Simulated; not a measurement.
Consider the hydrogenolysis of a C–N bond: `CC(N)(O)S` + H₂ → `CC(O)S` + NH₃.

Program: an electronic-structure code. Geometries: PBE0-D4/def2-TZVP. ΔE: electronic, gas phase. CCSD(T)/CBS is the MP2 limit (def2-TZVPP, def2-QZVPP) plus CCSD(T) − MP2 in def2-TZVPP, frozen cores. This one scheme is used for every species. DFT in def2-TZVPP. One conformer a species, not always the lowest.

(1) Is it downhill or uphill in electronic energy at CCSD(T)/CBS, and by how much? (An estimate is asked.)

(2) What do these levels give: ωB97X-V, PBE, CCSD/def2-TZVPP, CCSD(T)/def2-TZVPP, SCS-MP2/def2-QZVPP, HF/CBS(def2)? (Best estimate.)

Largest T1 diagnostic among the species: 0.011.

Results:

(1) The calculation gave: Downhill: ΔE = -52.2 kJ/mol.

(2) The calculation gave: ωB97X-V -49.4, PBE -53.7, CCSD/def2-TZVPP -56.9, CCSD(T)/def2-TZVPP -51.3, SCS-MP2/def2-QZVPP -53.3, HF/CBS(def2) -72.4 kJ/mol.

In def2-TZVPP, CCSD(T) changes the Hartree–Fock value by +20.0 kJ/mol (the triples alone add +5.6 kJ/mol) and MP2 changes it by +23.4 kJ/mol. The D4 term adds +10.7 kJ/mol with B3LYP and +5.7 kJ/mol with PBE0; it sums over pairs of atoms, weighted by their polarisabilities, and B3LYP, whose exchange is more repulsive, gets the larger term.

B3LYP here is the variant with VWN-RPA as its local correlation; programs differ in this.

Wall-clock times of runs on species here (2 to 12 atoms): PBE0-D4/def2-TZVPP single point (4 runs), 0.05 to 2.7 s each; MP2/def2-QZVPP single point (2 runs), 17 to 23 s each. They ran on 2 to 4 threads of various AMD EPYC, Arm Neoverse and Intel Xeon processors (where recorded). Some hosts were shared, so the times are rough. The program was a development build.
